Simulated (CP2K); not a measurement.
# CH5OSi (SMILES C[SiH2][O]): AM1

What is the vertical electron affinity of CH5OSi at AM1? 

The calculation is run with CP2K 2026.2.

2 further runs of the same task are left out: 2 that didn't finish.

### 1 The molecule

The species is CH5OSi (8 atoms), meant as a doublet with charge 0. As SMILES, `C[SiH2][O]`. Geometry: relaxed at GFN2-xTB.

Bond lengths: C1–Si2 2.028 Å, Si2–O3 1.526 Å, C1–H4 1.076 Å, C1–H5 1.076 Å, C1–H6 1.076 Å, Si2–H7 1.471 Å, Si2–H8 1.471 Å. Some angles: C1–Si2–O3 103.6°, C1–Si2–H7 97.7°, C1–Si2–H8 97.7°, O3–Si2–H7 120.2°, O3–Si2–H8 120.2°, Si2–C1–H4 105.1°, Si2–C1–H5 106.9°, Si2–C1–H6 105.1°, H7–Si2–H8 111.0°, H4–C1–H5 113.2°.

### 2 Energy and gradient at AM1

molecule.xyz reads:

```xyz
8

C     -0.545430     0.726090    -0.416400
Si     0.583210    -0.739850     0.414180
O      1.949580    -0.556470    -0.240740
H     -0.519590     0.533260    -1.474640
H     -1.531350     0.640660     0.007020
H     -0.049080     1.644390    -0.155140
H      0.382130    -0.369140     1.823190
H     -0.269470    -1.878930     0.042520
```

qs.inp reads:

```
&GLOBAL
 PROJECT qs
 RUN_TYPE ENERGY_FORCE
 PRINT_LEVEL MEDIUM
&END GLOBAL

&FORCE_EVAL
 METHOD QS
 &DFT
  MULTIPLICITY 2
  UKS T
  &QS
   METHOD AM1
   EPS_DEFAULT 1.0E-10
   &SE
    &COULOMB
     CUTOFF [angstrom] 50
     RC_RANGE [angstrom] 0
    &END COULOMB
    &EXCHANGE
     CUTOFF [angstrom] 50
     RC_RANGE [angstrom] 0
    &END EXCHANGE
   &END SE
  &END QS
  &POISSON
   PERIODIC NONE
   POISSON_SOLVER ANALYTIC
  &END POISSON
  &SCF
   SCF_GUESS ATOMIC
   EPS_SCF 1.0E-06
   MAX_SCF 150
   ADDED_MOS 4
   &DIAGONALIZATION
    ALGORITHM STANDARD
   &END DIAGONALIZATION
   &MIXING
    METHOD DIRECT_P_MIXING
    ALPHA 0.4
   &END MIXING
  &END SCF
  &PRINT
   &MOMENTS
    PERIODIC F
    REFERENCE COM
    MAX_MOMENT 1
   &END MOMENTS
   &MO ON
    ENERGIES T
    OCCUPATION_NUMBERS T
    NDIGITS 6
    &EACH
     QS_SCF 0
    &END EACH
    ADD_LAST NUMERIC
   &END MO
   &HIRSHFELD OFF
   &END HIRSHFELD
  &END PRINT
 &END DFT
 # atoms, cell and kinds
 &SUBSYS
  # box in angstrom
  &CELL
   ABC 11.5 11.5 11.3
   PERIODIC NONE
  &END CELL
  &TOPOLOGY
   COORD_FILE_NAME molecule.xyz
   COORD_FILE_FORMAT XYZ
   &CENTER_COORDINATES
   &END CENTER_COORDINATES
  &END TOPOLOGY
 &END SUBSYS
 &PRINT
  &FORCES ON
  &END FORCES
 &END PRINT
&END FORCE_EVAL
```

Started as:

```console
$ OMP_NUM_THREADS=1 cp2k.psmp -i qs.inp -o qs.out
```

What it wrote:

```text
CP2K| version string:                                       CP2K version 2026.2
[...]
 GLOBAL| Method name                                                        CP2K
[...]
 GLOBAL| Run type                                                   ENERGY_FORCE
[...]
                             - Atoms:                                          8
[...]
                             - Spherical basis functions:                     17
[...]
 Number of electrons:                                                         10
[...]
     1 P_Mix/Diag. 0.40E+00    0.0     0.42764619       -17.7237128896 -1.77E+01
[...]
    25 DIIS/Diag.  0.27E-06    0.0     0.00000046       -21.9926767215 -4.03E-12
  *** SCF run converged in    25 steps ***
  Core-core repulsion energy [eV]:                            875.83308428361647
  Core Hamiltonian energy [eV]:                              -948.29712117570125
  Two-electron integral energy [eV]:                        -1051.97426281691696
  Electronic energy [eV]:                                   -1474.28425258415973
  Total energy [eV]:                                         -598.45116830054326
  Atomic reference energy [eV]:                               598.88942145257533
  Heat of formation [kcal/mol]:                                10.10635857564014
[...]
 SE_DIPOLE| Moment [Debye]          2.01918693      -0.47578234      -0.33327469
 SE_DIPOLE| Derivative [a.u.]       0.00000000       0.00000000       0.00000000
 ENERGY| Total FORCE_EVAL ( QS ) energy [hartree]            -21.992676721451627
 FORCES| Atomic forces [hartree/bohr]
 FORCES|   Atom     x               y               z               |f|
 FORCES|      1  1.31865148E-02 -1.30000524E-02  6.26739447E-03   1.95490606E-02
 FORCES|      2 -1.52531430E-01 -1.90210992E-02  7.19752526E-02   1.69729421E-01
 FORCES|      3  1.45508082E-01  1.94394605E-02 -6.96842291E-02   1.62500420E-01
 FORCES|      4 -9.70616489E-04 -3.12965845E-03 -2.20751977E-02   2.23170610E-02
 FORCES|      5 -1.88953118E-02 -2.09388234E-03  8.51299490E-03   2.08299840E-02
 FORCES|      6  8.75071723E-03  1.97633343E-02  5.22048021E-03   2.22355087E-02
 FORCES|      7  1.47747854E-03 -3.28389534E-03 -2.84283283E-03   4.58787641E-03
 FORCES|      8  3.47456548E-03  1.32579294E-03  2.62613739E-03   4.55268380E-03
 FORCES| Sum    -7.44196371E-16  1.38777878E-17 -4.44089210E-16
 FORCES| Total atomic force                                       8.66738749E-16
[...]
```

It took 0.32 s on 1 thread of Arm Neoverse V1, shared host.

### 3 The singlet anion

molecule.xyz is that of step 2.

molecule.inp reads:

```
&FORCE_EVAL
 METHOD QUICKSTEP
 &DFT
  CHARGE -1
  &QS
   METHOD AM1
   EPS_DEFAULT 1.0E-10
   &SE
    &COULOMB
     CUTOFF [angstrom] 50
     RC_RANGE [angstrom] 0
    &END
    &EXCHANGE
     CUTOFF [angstrom] 50
     RC_RANGE [angstrom] 0
    &END
   &END
  &END
  &POISSON
   PERIODIC NONE
   POISSON_SOLVER ANALYTIC
  &END
  &SCF
   SCF_GUESS ATOMIC
   EPS_SCF 1.0E-06
   MAX_SCF 150
   ADDED_MOS 2
   &DIAGONALIZATION
    ALGORITHM STANDARD
   &END
   &MIXING
    METHOD DIRECT_P_MIXING
    ALPHA 0.4
   &END
  &END
  &PRINT
   &MOMENTS
    PERIODIC F
    REFERENCE COM
    MAX_MOMENT 1
   &END
   &MO ON
    ENERGIES T
    OCCUPATION_NUMBERS T
    NDIGITS 6
    &EACH
     QS_SCF 0
    &END
    ADD_LAST NUMERIC
   &END
   &HIRSHFELD OFF
   &END
  &END
 &END
 &SUBSYS
  &CELL
   ABC 11.5 11.5 11.3
   PERIODIC NONE
  &END
  &TOPOLOGY
   COORD_FILE_NAME molecule.xyz
   COORD_FILE_FORMAT XYZ
   &CENTER_COORDINATES
   &END
  &END
 &END
 &PRINT
  &FORCES ON
  &END
 &END
&END
&GLOBAL
 PROJECT molecule
 RUN_TYPE ENERGY_FORCE
 PRINT_LEVEL MEDIUM
&END
```

Started as:

```console
$ OMP_NUM_THREADS=1 cp2k.psmp -i molecule.inp > molecule.out 2>&1
```

What it wrote:

```text
CP2K| version string:                                       CP2K version 2026.2
[...]
 GLOBAL| Method name                                                        CP2K
[...]
 GLOBAL| Run type                                                   ENERGY_FORCE
[...]
                             - Atoms:                                          8
[...]
                             - Spherical basis functions:                     17
[...]
 Number of electrons:                                                         20
[...]
     1 P_Mix/Diag. 0.40E+00    0.0     0.85041801       -17.9322394685 -1.79E+01
[...]
    16 DIIS/Diag.  0.14E-06    0.0     0.00000030       -22.0941523359 -2.42E-11
  *** SCF run converged in    16 steps ***
  Core-core repulsion energy [eV]:                            875.83308428361647
  Core Hamiltonian energy [eV]:                              -990.57204258925151
  Two-electron integral energy [eV]:                         -972.94700378552227
  Electronic energy [eV]:                                   -1477.04554448201270
  Total energy [eV]:                                         -601.21246019839623
  Atomic reference energy [eV]:                               598.88942145257533
  Heat of formation [kcal/mol]:                               -53.57055035774205
[...]
 SE_DIPOLE| Moment [Debye]          1.82520757       0.06700825      -0.72207413
 SE_DIPOLE| Derivative [a.u.]       0.00000000       0.00000000       0.00000000
 ENERGY| Total FORCE_EVAL ( QS ) energy [hartree]            -22.094152335936652
 FORCES| Atomic forces [hartree/bohr]
 FORCES|   Atom     x               y               z               |f|
 FORCES|      1  1.71987553E-02 -3.30938211E-02  2.18388211E-02   4.32195822E-02
 FORCES|      2 -1.15825379E-01  1.64151067E-02  2.85091574E-02   1.20406587E-01
 FORCES|      3  1.20332452E-01  4.48123993E-03 -4.78040334E-02   1.29557733E-01
 FORCES|      4 -3.10456502E-03  5.83583806E-04 -2.09581457E-02   2.11948759E-02
 FORCES|      5 -2.10435968E-02  4.23895808E-03  3.95092114E-03   2.18268530E-02
 FORCES|      6  5.24179397E-03  2.03094461E-02  2.53411871E-03   2.11275120E-02
 FORCES|      7 -1.76267065E-03 -7.29544558E-03  4.97011372E-03   9.00180895E-03
 FORCES|      8 -1.03678976E-03 -5.63906793E-03  6.95904702E-03   9.01678188E-03
 FORCES| Sum    -9.19403442E-16 -1.94289029E-16 -3.88578059E-16
 FORCES| Total atomic force                                       1.01687945E-15
[...]
```

Run time: 0.28 s. Hardware: 1 thread of Arm Neoverse V1, shared host.

### 4 Summary of results

Level: AM1.

| quantity | value |
| --- | --- |
| doublet CH5OSi: total energy | -21.99268 Eh |
| doublet CH5OSi: dipole moment | 2.10 D |
| doublet CH5OSi: HOMO energy (highest over α and β) | -10.67 eV |
| doublet CH5OSi: LUMO energy (lowest over α and β) | -2.06 eV |
| doublet CH5OSi: heat of formation at this unrelaxed shape | 10.1 kcal/mol |
| doublet CH5OSi: largest force on an atom | 8.728 eV/Å |
| singlet anion: total energy | -22.09415 Eh |
| singlet anion: HOMO energy | -3.43 eV |
| singlet anion: LUMO energy | 7.31 eV |
| singlet anion: HOMO–LUMO gap | 10.74 eV |
| singlet anion: heat of formation at this unrelaxed shape | -53.6 kcal/mol |
| singlet anion: largest force on an atom | 6.662 eV/Å |
| vertical electron affinity (to the singlet anion) | 2.761 eV |

What this shows: At fixed nuclei the extra electron is bound by 2.76 eV (266 kJ/mol). A minimal valence basis can't be trusted even for the sign of an electron affinity.
